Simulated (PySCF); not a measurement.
A run for PySCF: R-B3LYP/6-31G* on C2, a point of a bond scan (R = 1.372 Å).

```python
from pyscf import gto, scf, dft, mp
from pyscf.data.elements import chemcore

mol = gto.M(
    atom='''
    C    -0.00000000   -0.00000000   -0.62354277
    C     0.00000000    0.00000000    0.74825132
    ''',
    basis='6-31g*',
    cart=True,
    charge=0, spin=0, verbose=3, max_memory=1800)
mf = dft.RKS(mol, xc='b3lyp')
mf.conv_tol = 1e-8
mf.max_cycle = 100
mf.kernel()
if not mf.converged:
    mf = mf.newton().run(mf.mo_coeff, mf.mo_occ)
```

The log:

```
converged SCF energy = -75.8670733437931
```

Self-consistency was reached.

Cost: very roughly 0.3 core-seconds.
